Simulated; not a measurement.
Spin states of fluorine, started from a rough parent molecule geometry. Each multiplicity (1, 3) was relaxed separately, from its own PBE0/def2-TZVP geometry; that of the singlet:

```xyz
2

F      0.6877     0.0082    -0.0122
F     -0.6877    -0.0082     0.0122
```

Charge 0. Energies are electronic, without zero-point terms. Runs at multiplicity 5 are not shown (unconverged, doubtful or too high), so this orders the listed states alone. The multiplicity alone is fixed; the spatial state is the one that the search reached.

Results with frozen-core CCSD(T)/def2-TZVP (restricted for the singlet, unrestricted otherwise):

| state | ΔE (kcal/mol) | <S²> of the reference | point group | bonding | Hessian |
|---|---|---|---|---|---|
| singlet | 0.0 | 0.00 | D∞h | same bonds | minimum |
| triplet | 34.4 | 2.01 | D∞h | complex of F + F (closest contact F···F 2.8 Å), [F].[F] | minimum of the loosely bound pieces |

- singlet: Bonds (Å): F1–F2 1.417.
- triplet: Shortest distance (Å): F1···F2 2.83.

singlet: The log notes that the restricted HF determinant, a minimum among restricted ones, is lowered by spin polarisation, as is common in HF with low-lying triplets, stretched bonds or diradicals.
triplet: Which piece holds the spin is not read from the run.
triplet: Distances between the pieces and their soft modes are only loosely converged.
